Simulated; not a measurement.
Input (r2SCAN0/def2-TZVPD):

Input:
```yaml
crystal:
  periodic: [false, false, false]
  atoms:
    - {symbol: S, position_ang: [-0.00339682, -0.00829351, 1.17788329]}
    - {symbol: C, position_ang: [0.00170050, 1.27084117, -0.10510870]}
    - {symbol: C, position_ang: [-0.00115788, -1.20666460, -0.05900771]}
    - {symbol: C, position_ang: [0.00485736, 0.80468746, -1.38105410]}
    - {symbol: C, position_ang: [0.00306320, -0.63891180, -1.30946501]}
    - {symbol: H, position_ang: [0.00173214, 2.28649150, 0.27241401]}
    - {symbol: H, position_ang: [-0.00306457, -2.25722682, 0.20206005]}
    - {symbol: H, position_ang: [0.00490248, -1.27628193, -2.19279362]}
basis:
  gaussian:
    orbitals: def2-TZVPD
hamiltonian:
  xc: {name: r2SCAN0}
total_charge: -1
output: {forces: true}
```

Output:

```
WARN dft: RAYON_NUM_THREADS=4 ignored (pool sized by the plan → 4); use --threads N
Functional definition: r2SCAN0
integrals: 0.14 GiB planned
1164 factors; their error is unknown
mean field: 1.39 GiB planned
mean field evaluation 1: about -15021.4916 eV, gradient 5.2e1 eV
mean field evaluation 2: about -14965.5875 eV, gradient 1.3e2 eV
mean field evaluation 4: about -15028.4694 eV, gradient 1.1e1 eV
mean field evaluation 8: about -15028.7613 eV, gradient 1.2e-1 eV
mean field evaluation 16: about -15028.7900 eV, gradient 6.8e-3 eV
mean field -15028.78996960 eV, -552.2978445029 hartree, gradient 8.7e-5 eV, S^2 0.000000; 0 other end points of the search recorded, 0 dependent functions left out
the calculation of the forces begins
reference -15028.78998578 eV, -552.2978450977 hartree; 22, 22 occupied and 199, 199 virtual orbitals, 1164 factors
Total energy: -15028.78998578 eV, -552.2978450977 hartree
Atom 0 at    -0.003397    -0.008294     1.177883 Å, force     0.002030     0.040491    -0.690234 eV/Å
Atom 1 at     0.001700     1.270841    -0.105109 Å, force    -0.000546    -0.291550     0.078308 eV/Å
Atom 2 at    -0.001158    -1.206665    -0.059008 Å, force     0.000369     0.302825    -0.012614 eV/Å
Atom 3 at     0.004857     0.804687    -1.381054 Å, force    -0.001159    -0.187263     0.331354 eV/Å
Atom 4 at     0.003063    -0.638912    -1.309465 Å, force    -0.000596     0.080693     0.238039 eV/Å
Atom 5 at     0.001732     2.286491     0.272414 Å, force    -0.000026    -0.119001    -0.036499 eV/Å
Atom 6 at    -0.003065    -2.257227     0.202060 Å, force     0.000190     0.108129    -0.024728 eV/Å
Atom 7 at     0.004902    -1.276282    -2.192794 Å, force    -0.000262     0.065675     0.116375 eV/Å
Dipole moment:    -0.002675    -0.557827     0.716771 e Å
```
